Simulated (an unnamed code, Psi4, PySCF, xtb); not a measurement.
Pair of molecules: HCl (SMILES Cl) (first 2 atoms) with H2S (SMILES S); geometry from B3LYP-D3(BJ)/def2-TZVP, rigid monomers moved along the line of their centres of mass till H2···S3 is 2.75 Å.
(charge 0, multiplicity 1):
| atom | x (Å) | y (Å) | z (Å) |
|---|---|---|---|
| Cl | -0.2347 | 0.3158 | -0.7019 |
| H | -0.5117 | 0.4862 | 0.5567 |
| S | -0.9661 | 0.6388 | 3.2604 |
| H | 0.3279 | 0.4043 | 3.5346 |
| H | -1.2806 | -0.6657 | 3.3234 |

Interaction energies are E(AB) − E(A) − E(B) at the monomers' geometry in the complex; basis-set methods are counterpoise corrected. Rows marked so take none.

Cores are frozen in the correlated methods. CBS: X⁻³ extrapolation of the correlation energy, Hartree–Fock from the larger set. Rows in 6-311+G** carry no dispersion term and start afresh at each structure.

The values were computed with the unnamed code; Psi4 for SAPT; PySCF for 6-311+G** rows, the dispersion terms; xtb for the GFN methods. Each number belongs to the level named beside it.

```
level                                                                 interaction energy (kJ/mol)
--------------------------------------------------------------------  ---------------------------
GFN2-xTB                                                                                     -9.6
HF/aug-cc-pV(D+d)Z                                                                           -7.2
PBE-D3(BJ)/def2-TZVPPD                                                                      -16.8
PBE-D4/def2-TZVPPD                                                                          -16.6
B3LYP/6-311+G** (no counterpoise)                                                           -12.7
MP2/aug-cc-pV(D+d)Z                                                                         -12.8
MP2/aug-cc-pV(Q+d)Z                                                                             …
MP2/CBS(aug-cc-pV(T+d)Z, aug-cc-pV(Q+d)Z) + ΔCCSD(T)/aug-cc-pV(T+d)Z                        -13.1
SAPT0/jun-cc-pV(D+d)Z                                                                           …
```

Problem. What belongs in the gaps?

Solution. 
- MP2/aug-cc-pV(Q+d)Z, interaction energy (kJ/mol): -14.0
- SAPT0/jun-cc-pV(D+d)Z, interaction energy (kJ/mol): -11.4
